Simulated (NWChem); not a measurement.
A calculation on trifluoromethane (CHF3)

SMILES: FC(F)F
```xyz
5

F      0.0778    -0.6307     1.0784
C     -0.3318     0.0262     0.0000
F      0.0778    -0.6307    -1.0784
F      0.2246     1.2314     0.0000
H     -1.4316     0.1128     0.0000
```
Charge 0, spin multiplicity 1.

Program: NWChem. The geometry was optimised at PBE0/def2-SVP, a minimum by its harmonic frequencies.

Symmetry labels belong to the abelian group Cs used in the runs, with the axes of the coordinates shown; states degenerate in a higher group split over its labels.

Q: List the lowest 6 singlet excitations that TDA-PBE0/def2-SVP gives, with oscillator strengths.

A: 
```
state  symmetry  energy (eV)  wavelength (nm)      f
-----  --------  -----------  ---------------  -----
1            a'        12.27              101  0.223
2            a"        12.58               99  0.000
3            a'        13.20               94  0.003
4            a"        13.20               94  0.003
5            a'        13.55               92  0.038
6            a"        13.55               92  0.038
```
